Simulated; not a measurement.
Input file:

```yaml
crystal:
  periodic: [false, false, false]
  atoms:
    - {symbol: B, position_ang: [0.000000, 0.084416, 0.783587]}
    - {symbol: C, position_ang: [0.000000, -0.120961, -0.584032]}
    - {symbol: H, position_ang: [0.000000, 0.535945, -1.445249]}
basis:
  gaussian: {orbitals: 6-31G}
total_charge: 1
magnetization: {spin_polarized: false, initial_magnetization: 1}
correlation: {active_space: {window: {electrons: 3, orbitals: 6}}}
scf: {lower_state_search: light}
output: {forces: true}
```

```sh
$ dft run in.yaml --threads 1 --pin off --events-out ev --progress --plain --max-ram 2393MiB
```

The program prints:

```
285 factors; integrals over basis functions are off by at most 2.6e-4 eV
mean field evaluation 1: about -1696.5633 eV, gradient 3.3e1 eV
mean field evaluation 2: about -1696.5674 eV, gradient 3.3e1 eV
mean field evaluation 4: about -1701.2098 eV, gradient 1.1e1 eV
mean field evaluation 8: about -1702.0613 eV, gradient 1.2e-1 eV
mean field evaluation 16: about -1700.7796 eV, gradient 7.7e0 eV
mean field evaluation 32: about -1701.1111 eV, gradient 1.4e-6 eV
mean field evaluation 64: about -1701.6316 eV, gradient 1.1e-6 eV
mean field evaluation 96: about -1699.9461 eV, gradient 4.0e0 eV
mean field evaluation 128: about -1701.6316 eV, gradient 7.3e-7 eV
mean field -1702.06049536 eV, -62.5495695063 hartree, gradient 2.8e-6 eV, S^2 0.750000; 11 other end points of the search recorded, 0 dependent functions left out
reference -1702.06049536 eV, -62.5495695063 hartree; 6, 5 occupied and 14, 15 virtual orbitals, 285 factors
state -1703.91424324 eV, -62.6176934845 hartree
the calculation of the forces begins
Total energy: -1703.91424324 eV, -62.6176934845 hartree
Atom 0 at     0.000000     0.084416     0.783587 Å, force     0.000000     0.513755     4.643829 eV/Å
Atom 1 at     0.000000    -0.120961    -0.584032 Å, force    -0.000000    -0.156583    -4.729818 eV/Å
Atom 2 at     0.000000     0.535945    -1.445249 Å, force     0.000000    -0.357171     0.085990 eV/Å
Dipole moment:    -0.000000     0.028775     0.247595 e Å
```

Natural occupations: 1.4333 0.9807 0.5538 0.0220 0.0086 0.0016.

Forces (eV/Å):
```
B    0.000  0.514  4.644
C    0.000 -0.157 -4.730
H    0.000 -0.357  0.086
```

Ran on 1 thread of AMD EPYC 7B13, shared host: 0.66 s wall, 0.09 GiB peak host memory.
